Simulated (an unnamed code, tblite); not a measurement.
Isomers of C6H4 (singlet), found by a short tight-binding search and relaxed with B3LYP-D4/def2-SVP in the unnamed code.

The xTB rows come from tblite.

Run but left out: HF/def2-TZVPP, MP2/def2-TZVPP, CCSD/def2-TZVPP, CCSD(T)/def2-TZVPP (flagged by the program: other roots).

C: The restricted singlet is unstable towards broken spin symmetry in Hartree–Fock (as tested in another run); at PBE-D4/def2-TZVP, r2SCAN-D4/def2-TZVP, PBE0-D4/def2-TZVP, r2SCAN0-D4/def2-TZVP and others this wasn't settled.

Other spin states were run for one of them alone.

A:

```xyz
10

C    -0.762   -2.226    1.516
C     0.511    1.744   -1.195
C     0.344    0.576   -0.380
C    -0.726    1.312   -0.991
C    -0.047   -1.396    0.986
C     0.808   -0.437    0.376
H     1.172    2.475   -1.659
H    -1.396   -2.955    1.982
H     1.888   -0.527    0.531
H    -1.792    1.434   -1.166
```

B:

```xyz
10

C     0.5036   -0.6005    0.8144
C     0.5088    0.7836    0.8768
C    -0.2758   -0.9769   -0.4970
C    -0.1838    1.2740   -0.2564
C     0.2681   -1.8584    0.3741
C    -0.6538    0.2222   -1.0792
H    -0.3373    2.3374   -0.4704
H     0.4213   -2.9214    0.5881
H     0.9630    1.3957    1.6563
H    -1.2141    0.3443   -2.0065
```

C:

```xyz
10

C    -0.145   -1.176    0.669
C     1.091   -0.858    0.233
C     0.145    1.176   -0.669
C     1.249    0.420   -0.495
C    -1.091    0.858   -0.232
C    -1.249   -0.420    0.495
H     2.265    0.635   -0.829
H    -2.010    1.435   -0.349
H    -2.265   -0.635    0.829
H     2.010   -1.435    0.349
```

Question: Estimate their order by electronic energy at PBE0-D4/def2-TZVP, counted from the lowest.

Answer: B (0.00) < A (1.28) < C (1.49), in eV.

Question: Do the other levels pick the same lowest one?

Answer: All that were run do. Energies above each level's lowest (eV):

```csv
level,A,B,C
GFN1-xTB,1.15,0.00,0.44
GFN2-xTB,1.19,0.00,0.34
PBE-D4/def2-TZVP,1.28,0.00,0.93
r2SCAN-D4/def2-TZVP,1.26,0.00,1.01
PBE0-D4/def2-TZVP,1.28,0.00,1.49
r2SCAN0-D4/def2-TZVP,1.25,0.00,1.53
ωB97M-V/def2-TZVP,1.10,0.00,1.84
```
Point groups (tolerance 0.1 Å): A Cs, B C2v, C D2h. Lower isomers may exist.

Wall-clock times with 10 atoms in the input: PBE-D4/def2-TZVP single point in the unnamed code (3 runs), 2.4 to 3.3 s each on 4 threads; PBE0-D4/def2-TZVP single point in the unnamed code (3 runs), 3.2 to 6 s each on 4 threads; r2SCAN-D4/def2-TZVP single point in the unnamed code (3 runs), 4.6 to 5.5 s each on 4 threads; r2SCAN0-D4/def2-TZVP single point in the unnamed code (3 runs), 5.5 to 6.5 s each on 4 threads; wB97M-V/def2-TZVP single point in the unnamed code (3 runs), 9.5 to 11 s each on 4 threads. They ran on Arm Neoverse N1. The times give a sense of scale, and aren't a controlled comparison. The hosts were shared, so the times are rough. The unnamed code was a development build.
